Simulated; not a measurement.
We consider Cu3AsS4 (Pmn2₁, No. 31), described by BLYP (plane waves, PAW).

Settings: plane-wave cutoff 520 eV, 6×6×6 k mesh, Fermi–Dirac smearing 0.01 eV, no spin polarisation, scalar-relativistic PAW data made under PBE.

Shape and atoms are relaxed at each volume.

Pressure at four volumes; x = ln(V/20.086 Å³). One pressure is withheld.

```tsv
V (Å³/atom)	x	P (GPa)
19.283	-0.0408	?
19.685	-0.0202	1.24
20.086	0.0000	0.01
20.890	0.0392	-2.07
```

Question: Pass a parabola P(x) through the three rows shown, estimate the bulk modulus and its pressure derivative near zero pressure, and predict the withheld pressure.

Answer: Slopes between the rows: (0.01 − (1.24))/(0.0000 − (-0.0202)) = -60.89 and (-2.07 − (0.01))/(0.0392 − (0.0000)) = -53.06 GPa. Their difference over the span 0.0594 is c = 7.83/0.0594 = 131.8 GPa, so P(x) = 1.24 + (-60.89)(x − (-0.0202)) + 131.8 (x − (-0.0202))(x − (0.0000)). At the middle row B = −dP/dx = −[-60.89 + 131.8 × 0.0202] = 58.2 GPa, and B′ = dB/dP = 2c/B = 4.5. At x = -0.0408 the parabola gives 2.61 GPa; the run gives 2.63 GPa. The Birch–Murnaghan fit to the energies at all volumes has B0 = 58.1 GPa and B′ = 4.7.

Note: the gap of the solid is closed in this run; the volume lies 10 % above that of the published cell; this level leaves the solid without a gap, although one is measured; the bulk modulus comes from volumes at which shape and atoms were relaxed.
